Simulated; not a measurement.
Input file for the program: R-B3LYP/def2-TZVPPD on CH4O (SMILES CO). Files ending in .json are basis or fitting sets from the Basis Set Exchange.

Input:
```yaml
crystal:
  periodic: [false, false, false]
  atoms:
    - {symbol: C, position_ang: [0.66407957, 0.27617476, 0.22817687]}
    - {symbol: O, position_ang: [-0.66549499, 0.28879574, 0.72999770]}
    - {symbol: H, position_ang: [1.40429290, 0.40827952, 1.02489155]}
    - {symbol: H, position_ang: [0.74869172, 1.10872802, -0.46896618]}
    - {symbol: H, position_ang: [0.88957495, -0.65115430, -0.30866484]}
    - {symbol: H, position_ang: [-0.74764998, -0.41743990, 1.38284481]}
basis:
  gaussian:
    orbitals: def2-TZVPPD.json
hamiltonian:
  xc: {name: B3LYP}
scf: {lower_state_search: off}
```

Program output:

```
WARN dft: RAYON_NUM_THREADS=1 ignored (pool sized by the plan → 1); use --threads N
Functional definition: B3LYP
these checks for a lower state are left out or cut short: stability, starts, cluster_reference, orbital_swaps, neighbouring_geometries, increment
integrals: 0.03 GiB planned
594 factors; their error is unknown
mean field: 0.42 GiB planned
mean field evaluation 1: about -3145.1083 eV, gradient 5.3e1 eV
mean field evaluation 2: about -3137.4025 eV, gradient 8.3e1 eV
mean field evaluation 4: about -3150.5280 eV, gradient 3.7e0 eV
mean field evaluation 8: about -3150.5457 eV, gradient 3.4e-2 eV
mean field -3150.54574341 eV, -115.7804205536 hartree, gradient 6.0e-6 eV, S^2 0.000000; 0 other end points of the search recorded, 0 dependent functions left out
reference -3150.54596525 eV, -115.7804287060 hartree; 9, 9 occupied and 136, 136 virtual orbitals, 594 factors
Total energy: -3150.54596525 eV, -115.7804287060 hartree
Checks for a lower state left out: stability, starts, cluster_reference, orbital_swaps, neighbouring_geometries, increment
```

Self-consistency was reached.

Cost: very roughly 0.6 core-seconds.
